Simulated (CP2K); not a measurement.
# UBLYP-D3(BJ)/DZVP-MOLOPT-SR-GTH (core potential) run of BNH2Cl (SMILES N[B]Cl)

Aim: the energy change on altering one bond length of BNH2Cl at UBLYP-D3(BJ)/DZVP-MOLOPT-SR-GTH (core potential), from 2 runs. 

Program for the calculation: CP2K 2026.2.

1 further run of the same task is left out (set aside as unsound or not needed).

### 1 The structure to begin with

BNH2Cl: 5 atoms, total charge 0, spin state doublet. As SMILES, `N[B]Cl`. The shape is that of a PBE0-D4/def2-TZVP optimisation. This is one conformer, not always the lowest.

Bond lengths: N1–B2 1.376 Å, B2–Cl3 1.746 Å, N1–H4 1.005 Å, N1–H5 1.010 Å. Angles: N1–B2–Cl3 124.3°, B2–N1–H4 122.3°, B2–N1–H5 123.4°, H4–N1–H5 114.3°.

### 2 The energy at UBLYP-D3(BJ)/DZVP-MOLOPT-SR-GTH (core potential)

Input file molecule.xyz:

```xyz
5

N     -0.334000     0.412100    -0.256700
B     -0.098400    -0.544600     0.704400
Cl     1.343200    -1.526200     0.784600
H     -1.176700     0.959900    -0.273100
H      0.315800     0.625100    -1.000600
```

Input file molecule.inp:

```
&GLOBAL
  PROJECT molecule
  RUN_TYPE ENERGY
  PRINT_LEVEL MEDIUM
&END

&FORCE_EVAL
  METHOD Quickstep
  &DFT
    BASIS_SET_FILE_NAME BASIS_MOLOPT
    POTENTIAL_FILE_NAME GTH_POTENTIALS
    MULTIPLICITY 2
    LSD T
    &QS
      METHOD GPW
      EPS_DEFAULT 1.0E-10
    &END
    # real-space grids
    &MGRID
      CUTOFF 400
      REL_CUTOFF 50
      NGRIDS 4
    &END
    &POISSON
      PERIODIC NONE
      POISSON_SOLVER MULTIPOLE
    &END
    # SCF settings
    &SCF
      SCF_GUESS ATOMIC
      EPS_SCF 1.0E-06
      MAX_SCF 50
      &OT
        MINIMIZER DIIS
        PRECONDITIONER FULL_SINGLE_INVERSE
      &END
      &OUTER_SCF
        EPS_SCF 1.0E-06
        MAX_SCF 10
      &END
    &END
    &XC
      &XC_FUNCTIONAL BLYP
      &END
      &VDW_POTENTIAL
        POTENTIAL_TYPE PAIR_POTENTIAL
        &PAIR_POTENTIAL
          TYPE DFTD3(BJ)
          PARAMETER_FILE_NAME dftd3.dat
          REFERENCE_FUNCTIONAL BLYP
          R_CUTOFF 15
        &END
      &END
    &END
    &PRINT
      &MOMENTS
        PERIODIC F
        REFERENCE COM
        MAX_MOMENT 1
      &END
      &MO_CUBES
        NLUMO 5
        NHOMO -1
        WRITE_CUBE F
      &END
      &HIRSHFELD OFF
      &END
    &END
  &END
  &SUBSYS
    &CELL
      ABC 9.5 9.5 8.8
      PERIODIC NONE
    &END
    &TOPOLOGY
      COORD_FILE_NAME molecule.xyz
      COORD_FILE_FORMAT XYZ
      &CENTER_COORDINATES
      &END
    &END
    &KIND N
      BASIS_SET DZVP-MOLOPT-SR-GTH-q5
      POTENTIAL GTH-BLYP-q5
    &END
    &KIND B
      BASIS_SET DZVP-MOLOPT-SR-GTH-q3
      POTENTIAL GTH-BLYP-q3
    &END
    &KIND Cl
      BASIS_SET DZVP-MOLOPT-SR-GTH-q7
      POTENTIAL GTH-BLYP-q7
    &END
    &KIND H
      BASIS_SET DZVP-MOLOPT-SR-GTH-q1
      POTENTIAL GTH-BLYP-q1
    &END
  &END
&END
```

Started as:

```console
OMP_NUM_THREADS=1 cp2k.psmp -i molecule.inp > molecule.out 2>&1
```

Output (excerpt; [...] marks lines left out):

```text
CP2K| version string:                                       CP2K version 2026.2
[...]
 GLOBAL| Method name                                                        CP2K
[...]
 GLOBAL| Run type                                                         ENERGY
[...]
 DFT| Spin unrestricted (spin-polarized) Kohn-Sham calculation               UKS
 DFT| Multiplicity                                                             2
[...]
 DFT| Charge                                                                   0
[...]
 FUNCTIONAL| BECKE88:
 FUNCTIONAL| LYP:
[...]
 QS| Method:                                                                 GPW
[...]
 QS| Density cutoff [a.u.]:                                                200.0
[...]
 QS| Relative density cutoff [a.u.]:                                        25.0
[...]
                             - Atoms:                                          5
[...]
                             - Spherical basis functions:                     49
[...]
 Number of electrons:                                                          9
[...]
     1 OT DIIS     0.80E-01    1.2     0.10381929       -27.2844497730 -2.73E+01
[...]
    36 OT DIIS     0.80E-01    1.3     0.00000073       -28.8667396195 -2.53E-10
  *** SCF run converged in    36 steps ***
[...]
  Overlap energy of the core charge distribution:               0.00000227785037
  Self energy of the core charge distribution:                -67.45296729616653
  Core Hamiltonian energy:                                     18.22845833788913
  Hartree energy:                                              27.52309503708981
  Exchange-correlation energy:                                 -7.15881608203180
  Dispersion energy:                                           -0.00651189413190
  Total energy:                                               -28.86673961950092
[...]
                     Mulliken Population Analysis
 #  Atom  Element  Kind  Atomic population (alpha,beta) Net charge  Spin moment
       1     N        1         2.475646     2.526363    -0.002009    -0.050717
       2     B        2         2.017836     1.065322    -0.083158     0.952514
       3     Cl       3         3.595988     3.527468    -0.123456     0.068520
       4     H        4         0.452114     0.447677     0.100209     0.004436
       5     H        4         0.458416     0.433170     0.108414     0.025246
 # Total charge and spin        9.000000     8.000000    -0.000000     1.000000
[...]
  Dipole moment [Debye]
    X= -0.7028782E+00 Y=  0.1815115E+01 Z= -0.1642320E+01  Total=      2.5467420
[...]
 HOMO - LUMO gap [eV] :    5.265082
 ENERGY| Total FORCE_EVAL ( QS ) energy [hartree]            -28.866739619500922
[...]
```

Wall time 47 s (1 thread of Arm Neoverse V2, shared host); peak memory 0.88 GiB.

### 3 The distorted shape, same level

Input file mol.inp:

```
&GLOBAL
   PROJECT_NAME mol
   RUN_TYPE ENERGY
   PRINT_LEVEL MEDIUM
&END GLOBAL
&FORCE_EVAL
   METHOD Quickstep
   &DFT
      BASIS_SET_FILE_NAME BASIS_MOLOPT
      POTENTIAL_FILE_NAME GTH_POTENTIALS
      CHARGE 0
      MULTIPLICITY 2
      UKS T
      &QS
         METHOD GPW
         EPS_DEFAULT 1.0E-10
      &END QS
      &MGRID
         CUTOFF 400
         REL_CUTOFF 50
         NGRIDS 4
      &END MGRID
      ! isolated system
      &POISSON
         PERIODIC NONE
         POISSON_SOLVER MULTIPOLE
      &END POISSON
      ! SCF settings
      &SCF
         SCF_GUESS ATOMIC
         EPS_SCF 1.0E-06
         MAX_SCF 50
         &OT ON
            MINIMIZER DIIS
            PRECONDITIONER FULL_SINGLE_INVERSE
         &END OT
         &OUTER_SCF
            EPS_SCF 1.0E-06
            MAX_SCF 10
         &END OUTER_SCF
      &END SCF
      ! exchange and correlation
      &XC
         &XC_FUNCTIONAL BLYP
         &END XC_FUNCTIONAL
         &VDW_POTENTIAL
            POTENTIAL_TYPE PAIR_POTENTIAL
            &PAIR_POTENTIAL
               TYPE DFTD3(BJ)
               PARAMETER_FILE_NAME dftd3.dat
               REFERENCE_FUNCTIONAL BLYP
               R_CUTOFF 15
            &END PAIR_POTENTIAL
         &END VDW_POTENTIAL
      &END XC
      ! extra output
      &PRINT
         &MOMENTS
            PERIODIC F
            REFERENCE COM
            MAX_MOMENT 1
         &END MOMENTS
         &MO_CUBES
            NLUMO 3
            NHOMO -1
            WRITE_CUBE F
         &END MO_CUBES
         &HIRSHFELD OFF
         &END HIRSHFELD
      &END PRINT
   &END DFT
   ! atoms, cell and kinds
   &SUBSYS
      ! box in angstrom
      &CELL
         ABC [angstrom] 9.6 9.8 9.1
         PERIODIC NONE
      &END CELL
      &COORD
         N     -0.404675     0.699090    -0.545010
         B     -0.098400    -0.544600     0.704400
         Cl     1.343200    -1.526200     0.784600
         H     -1.247375     1.246890    -0.561410
         H      0.245125     0.912090    -1.288910
      &END COORD
      &TOPOLOGY
         &CENTER_COORDINATES
         &END CENTER_COORDINATES
      &END TOPOLOGY
      &KIND N
         BASIS_SET DZVP-MOLOPT-SR-GTH-q5
         POTENTIAL GTH-BLYP-q5
      &END KIND
      &KIND B
         BASIS_SET DZVP-MOLOPT-SR-GTH-q3
         POTENTIAL GTH-BLYP-q3
      &END KIND
      &KIND Cl
         BASIS_SET DZVP-MOLOPT-SR-GTH-q7
         POTENTIAL GTH-BLYP-q7
      &END KIND
      &KIND H
         BASIS_SET DZVP-MOLOPT-SR-GTH-q1
         POTENTIAL GTH-BLYP-q1
      &END KIND
   &END SUBSYS
&END FORCE_EVAL
```

Started as:

```console
OMP_NUM_THREADS=1 cp2k.psmp mol.inp > mol.out
```

Output (excerpt; [...] marks lines left out):

```text
CP2K| version string:                                       CP2K version 2026.2
[...]
 GLOBAL| Method name                                                        CP2K
[...]
 GLOBAL| Run type                                                         ENERGY
[...]
 DFT| Spin unrestricted (spin-polarized) Kohn-Sham calculation               UKS
 DFT| Multiplicity                                                             2
[...]
 DFT| Charge                                                                   0
[...]
 FUNCTIONAL| BECKE88:
 FUNCTIONAL| LYP:
[...]
 QS| Method:                                                                 GPW
[...]
 QS| Density cutoff [a.u.]:                                                200.0
[...]
 QS| Relative density cutoff [a.u.]:                                        25.0
[...]
                             - Atoms:                                          5
[...]
                             - Spherical basis functions:                     49
[...]
 Number of electrons:                                                          9
[...]
     1 OT DIIS     0.80E-01    1.3     0.09574671       -27.6141733065 -2.76E+01
[...]
    32 OT DIIS     0.80E-01    1.4     0.00000083       -28.8095864043 -3.83E-10
  *** SCF run converged in    32 steps ***
[...]
  Overlap energy of the core charge distribution:               0.00000034480744
  Self energy of the core charge distribution:                -67.45296729616653
  Core Hamiltonian energy:                                     17.77935391575699
  Hartree energy:                                              27.88874616548761
  Exchange-correlation energy:                                 -7.01866135496242
  Dispersion energy:                                           -0.00605817924520
  Total energy:                                               -28.80958640432213
[...]
  Dipole moment [Debye]
    X=  0.3969869E-01 Y=  0.5843543E+00 Z= -0.7313232E+00  Total=      0.9369523
[...]
 HOMO - LUMO gap [eV] :    3.260724
 ENERGY| Total FORCE_EVAL ( QS ) energy [hartree]            -28.809586404322129
[...]
```

Wall time 46 s (1 thread of Arm Neoverse V2, shared host); peak memory 0.95 GiB.

### 4 Summary of results

Level: UBLYP-D3(BJ)/DZVP-MOLOPT-SR-GTH (core potential).

| quantity | value |
| --- | --- |
| first shape: total energy | -28.86674 Eh |
| first shape: dipole moment | 2.55 D |
| first shape: HOMO energy (highest over α and β) | -4.30 eV |
| first shape: LUMO energy (lowest over α and β) | -1.65 eV |
| first shape: dispersion energy | -17.10 kJ/mol |
| first shape: ⟨S²⟩ | 0.753 |
| distorted shape: total energy | -28.80959 Eh |
| distorted shape: dipole moment | 0.94 D |
| distorted shape: HOMO energy (highest over α and β) | -5.16 eV |
| distorted shape: LUMO energy (lowest over α and β) | -2.57 eV |
| distorted shape: dispersion energy | -15.91 kJ/mol |
| distorted shape: ⟨S²⟩ | 0.755 |
| energy change with the N1–B2 bond stretched from 1.376 to 1.789 Å | 1.555 eV |

What this shows: With the N1–B2 bond stretched from 1.376 to 1.789 Å the energy rises by 1.56 eV (150 kJ/mol). The first shape isn't relaxed at this level, so the change isn't measured from a minimum.
